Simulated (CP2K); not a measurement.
# CH2ClF (chlorofluoromethane) at revPBE-D4/SZV-MOLOPT-SR-GTH (core potential, ngrids 5)

What is the energy difference between two shapes of CH2ClF (chlorofluoromethane) at revPBE-D4/SZV-MOLOPT-SR-GTH (core potential, ngrids 5)? 

The results are computed with CP2K 2026.2.

3 further runs of the same task are left out: 1 that didn't finish, 2 set aside as unsound or not needed. Runs told in other sessions of the task aren't counted.

### Step 1. Starting point

CH2ClF has 5 atoms, charge 0, and is taken as a singlet. SMILES: `FCCl`. The shape is that of a PBE0-D4/def2-TZVP optimisation.

Bond lengths: F1–C2 1.355 Å, C2–Cl3 1.766 Å, C2–H4 1.089 Å, C2–H5 1.089 Å. Angles: F1–C2–Cl3 110.5°, F1–C2–H4 109.3°, F1–C2–H5 109.3°, Cl3–C2–H4 107.8°, Cl3–C2–H5 107.8°, H4–C2–H5 112.3°.

### Step 2. A single-point energy at revPBE-D4/SZV-MOLOPT-SR-GTH (core potential, ngrids 5)

File mol.inp:

```
&GLOBAL
 PROJECT_NAME mol
 RUN_TYPE ENERGY
 PRINT_LEVEL MEDIUM
&END GLOBAL

&FORCE_EVAL
 METHOD QS
 &DFT
  BASIS_SET_FILE_NAME BASIS_MOLOPT
  POTENTIAL_FILE_NAME GTH_POTENTIALS
  ! Quickstep
  &QS
   METHOD GAPW_XC
   EPS_DEFAULT 1.0E-10
  &END QS
  &MGRID
   CUTOFF 320
   REL_CUTOFF 50
   NGRIDS 5
  &END MGRID
  ! cluster boundary conditions
  &POISSON
   PERIODIC NONE
   POISSON_SOLVER MULTIPOLE
  &END POISSON
  ! self-consistent field
  &SCF
   SCF_GUESS ATOMIC
   EPS_SCF 1.0E-06
   MAX_SCF 80
   ADDED_MOS 10
   &DIAGONALIZATION
    ALGORITHM STANDARD
   &END DIAGONALIZATION
   &MIXING
    METHOD BROYDEN_MIXING
    ALPHA 0.3
    NBUFFER 8
   &END MIXING
  &END SCF
  &XC
   &XC_FUNCTIONAL
    &PBE
     PARAMETRIZATION REVPBE
    &END PBE
   &END XC_FUNCTIONAL
   &VDW_POTENTIAL
    POTENTIAL_TYPE PAIR_POTENTIAL
    &PAIR_POTENTIAL
     TYPE DFTD4
     REFERENCE_FUNCTIONAL revPBE
    &END PAIR_POTENTIAL
   &END VDW_POTENTIAL
  &END XC
  &PRINT
   &MOMENTS
    PERIODIC F
    REFERENCE COM
    MAX_MOMENT 1
   &END MOMENTS
   &MO ON
    ENERGIES T
    OCCUPATION_NUMBERS T
    NDIGITS 6
    &EACH
     QS_SCF 0
    &END EACH
    ADD_LAST NUMERIC
   &END MO
   &HIRSHFELD OFF
   &END HIRSHFELD
  &END PRINT
 &END DFT
 ! atoms, cell and kinds
 &SUBSYS
  ! vacuum box
  &CELL
   ABC 8.8 9.1 8.8
   PERIODIC NONE
  &END CELL
  &COORD
   F      3.498710     5.284130     5.282280
   C      4.552720     4.812930     4.573850
   Cl     4.046190     3.490720     3.517720
   H      5.301290     4.421010     5.261360
   H      4.946880     5.609280     3.943700
  &END COORD
  &KIND F
   BASIS_SET SZV-MOLOPT-SR-GTH-q7
   POTENTIAL GTH-PBE-q7
  &END KIND
  &KIND C
   BASIS_SET SZV-MOLOPT-SR-GTH-q4
   POTENTIAL GTH-PBE-q4
  &END KIND
  &KIND Cl
   BASIS_SET SZV-MOLOPT-SR-GTH-q7
   POTENTIAL GTH-PBE-q7
  &END KIND
  &KIND H
   BASIS_SET SZV-MOLOPT-SR-GTH-q1
   POTENTIAL GTH-PBE-q1
  &END KIND
 &END SUBSYS
&END FORCE_EVAL
```

Started as:

```bash
$ OMP_NUM_THREADS=1 cp2k.psmp -i mol.inp -o mol.out
```

The log of the run (excerpt; [...] marks lines left out):

```text
CP2K| version string:                                       CP2K version 2026.2
[...]
 GLOBAL| Method name                                                        CP2K
[...]
 GLOBAL| Run type                                                         ENERGY
[...]
 *** WARNING in qs_environment.F:2210 :: More added MOs requested than     ***
 *** available. The full set of unoccupied MOs will be used. Use           ***
 *** 'ADDED_MOS -1' to always use all available MOs and to get rid of this ***
[...]
 DFT| Spin restricted Kohn-Sham (RKS) calculation                            RKS
 DFT| Multiplicity                                                             1
[...]
 DFT| Charge                                                                   0
[...]
 FUNCTIONAL| PBE:
[...]
 QS| Method:                                                             GAPW_XC
[...]
 QS| Density cutoff [a.u.]:                                                160.0
[...]
 QS| Relative density cutoff [a.u.]:                                        25.0
[...]
                             - Atoms:                                          5
[...]
                             - Spherical basis functions:                     14
[...]
 Number of electrons:                                                         20
[...]
     1 NoMix/Diag. 0.30E+00    0.6     1.40166177       -45.7590401762 -4.58E+01
[...]
    33 Broy./Diag. 0.30E+00    0.8     0.00000033       -46.0424480473 -1.59E-06
  *** SCF run converged in    33 steps ***
[...]
  Overlap energy of the core charge distribution:               0.00000064230883
  Self energy of the core charge distribution:               -114.18215636423278
  Core Hamiltonian energy:                                     31.50366711248201
  Hartree energy:                                              46.78558803462733
  Exchange-correlation energy:                                 -9.17798728134433
  Dispersion energy:                                           -0.00819986134220
[...]
                     Mulliken Population Analysis
 #  Atom  Element  Kind  Atomic population                           Net charge
       1     F        1          7.291136                             -0.291136
       2     C        2          3.938669                              0.061331
       3     Cl       3          7.094213                             -0.094213
       4     H        4          0.837941                              0.162059
       5     H        4          0.838041                              0.161959
 # Total charge                             20.000000                 -0.000000
[...]
  Dipole moment [Debye]
    X=  0.2004267E+01 Y=  0.7147776E+00 Z=  0.1059336E+00  Total=      2.1305436
 ENERGY| Total FORCE_EVAL ( QS ) energy [hartree]            -46.042448047331462
[...]
```

Wall time 26 s (1 thread of Arm Neoverse V1, shared host); peak memory 0.77 GiB.

### Step 3. The distorted shape, same level

File run.inp:

```
&GLOBAL
   PROJECT_NAME run
   RUN_TYPE ENERGY
   PRINT_LEVEL MEDIUM
&END GLOBAL

&FORCE_EVAL
   METHOD QUICKSTEP
   &DFT
      BASIS_SET_FILE_NAME BASIS_MOLOPT
      POTENTIAL_FILE_NAME GTH_POTENTIALS
      CHARGE 0
      MULTIPLICITY 1
      &QS
         METHOD GAPW_XC
         EPS_DEFAULT 1.0E-10
      &END QS
      &MGRID
         CUTOFF 320
         REL_CUTOFF 50
         NGRIDS 5
      &END MGRID
      &POISSON
         PERIODIC NONE
         POISSON_SOLVER MULTIPOLE
      &END POISSON
      ! SCF settings
      &SCF
         SCF_GUESS ATOMIC
         EPS_SCF 1.0E-06
         MAX_SCF 80
         ADDED_MOS 10
         &DIAGONALIZATION
            ALGORITHM STANDARD
         &END DIAGONALIZATION
         &MIXING
            METHOD BROYDEN_MIXING
            ALPHA 0.3
            NBUFFER 8
         &END MIXING
      &END SCF
      &XC
         &XC_FUNCTIONAL
            &PBE
               PARAMETRIZATION REVPBE
            &END PBE
         &END XC_FUNCTIONAL
         &VDW_POTENTIAL
            POTENTIAL_TYPE PAIR_POTENTIAL
            &PAIR_POTENTIAL
               TYPE DFTD4
               REFERENCE_FUNCTIONAL revPBE
            &END PAIR_POTENTIAL
         &END VDW_POTENTIAL
      &END XC
      ! extra output
      &PRINT
         &MOMENTS
            PERIODIC F
            REFERENCE COM
            MAX_MOMENT 1
         &END MOMENTS
         &MO ON
            ENERGIES T
            OCCUPATION_NUMBERS T
            NDIGITS 6
            &EACH
               QS_SCF 0
            &END EACH
            ADD_LAST NUMERIC
         &END MO
         &HIRSHFELD OFF
         &END HIRSHFELD
      &END PRINT
   &END DFT
   ! atoms, cell and kinds
   &SUBSYS
      ! box in angstrom
      &CELL
         ABC [angstrom] 8.8 9.1 8.7
         PERIODIC NONE
      &END CELL
      &COORD
         F      3.481788     5.253666     5.205960
         C      4.628475     4.780422     4.513341
         Cl     4.070382     3.478730     3.494040
         H      5.318212     4.484042     5.096117
         H      4.938001     5.621270     3.787896
      &END COORD
      &KIND F
         BASIS_SET SZV-MOLOPT-SR-GTH-q7
         POTENTIAL GTH-PBE-q7
      &END KIND
      &KIND C
         BASIS_SET SZV-MOLOPT-SR-GTH-q4
         POTENTIAL GTH-PBE-q4
      &END KIND
      &KIND Cl
         BASIS_SET SZV-MOLOPT-SR-GTH-q7
         POTENTIAL GTH-PBE-q7
      &END KIND
      &KIND H
         BASIS_SET SZV-MOLOPT-SR-GTH-q1
         POTENTIAL GTH-PBE-q1
      &END KIND
   &END SUBSYS
&END FORCE_EVAL
```

Started as:

```bash
$ OMP_NUM_THREADS=1 cp2k.psmp run.inp > run.out
```

The log of the run (excerpt; [...] marks lines left out):

```text
CP2K| version string:                                       CP2K version 2026.2
[...]
 GLOBAL| Method name                                                        CP2K
[...]
 GLOBAL| Run type                                                         ENERGY
[...]
 DFT| Spin restricted Kohn-Sham (RKS) calculation                            RKS
 DFT| Multiplicity                                                             1
[...]
 DFT| Charge                                                                   0
[...]
 FUNCTIONAL| PBE:
[...]
 QS| Method:                                                             GAPW_XC
[...]
 QS| Density cutoff [a.u.]:                                                160.0
[...]
 QS| Relative density cutoff [a.u.]:                                        25.0
[...]
                             - Atoms:                                          5
[...]
                             - Spherical basis functions:                     14
[...]
 Number of electrons:                                                         20
[...]
     1 NoMix/Diag. 0.30E+00    0.5     1.39957543       -45.7364136090 -4.57E+01
[...]
    37 Broy./Diag. 0.30E+00    0.8     0.00000061       -46.0256580695  1.35E-06
  *** SCF run converged in    37 steps ***
[...]
  Overlap energy of the core charge distribution:               0.00001101940650
  Self energy of the core charge distribution:               -114.18215636423278
  Core Hamiltonian energy:                                     31.52512831177300
  Hartree energy:                                              46.78606359000347
  Exchange-correlation energy:                                 -9.18712758179178
  Dispersion energy:                                           -0.00826299521026
[...]
                     Mulliken Population Analysis
 #  Atom  Element  Kind  Atomic population                           Net charge
       1     F        1          7.298425                             -0.298425
       2     C        2          3.968342                              0.031658
       3     Cl       3          7.073242                             -0.073242
       4     H        4          0.827703                              0.172297
       5     H        4          0.832288                              0.167712
 # Total charge                             20.000000                 -0.000000
[...]
 ENERGY| Total FORCE_EVAL ( QS ) energy [hartree]            -46.025658069531438
[...]
```

It took 29 s on 1 thread of Arm Neoverse V1, shared host; peak memory 0.77 GiB.

### Step 4. What came out

Level: revPBE-D4/SZV-MOLOPT-SR-GTH (core potential, ngrids 5).

| quantity | value |
| --- | --- |
| first shape: total energy | -46.04245 Eh |
| first shape: dipole moment | 2.13 D |
| first shape: HOMO energy | -6.84 eV |
| first shape: LUMO energy | 1.19 eV |
| first shape: HOMO–LUMO gap | 8.03 eV |
| first shape: dispersion energy | -21.53 kJ/mol |
| distorted shape: total energy | -46.02566 Eh |
| distorted shape: dipole moment | 2.23 D |
| distorted shape: HOMO energy | -6.97 eV |
| distorted shape: LUMO energy | 1.20 eV |
| distorted shape: HOMO–LUMO gap | 8.17 eV |
| distorted shape: dispersion energy | -21.69 kJ/mol |
| energy change with the atoms displaced | 0.457 eV |

In words: With the atoms displaced the energy rises by 0.46 eV (10.5 kcal/mol). The first shape isn't relaxed at this level, so the change isn't measured from a minimum. The minimal basis adds a large error of its own.
